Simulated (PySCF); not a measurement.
phosphine (H3P), SMILES P. Heavy atoms are numbered as in [PH3:1]. Hydrogens are named by the atom that carries them.

Geometry: PBE0-D3(BJ)/def2-TZVPD.

All values below come from PySCF with ωB97X/def2-TZVPD.

Mulliken values depend strongly on the basis, most of all with diffuse functions as here. Atomic charges (e), one atom of each kind:

| atom | Mulliken | IAO | meta-Löwdin |
|---|---|---|---|
| P1 (PH3) | -0.21 | 0.05 | -0.03 |
| H on P1 | 0.07 | -0.02 | 0.01 |
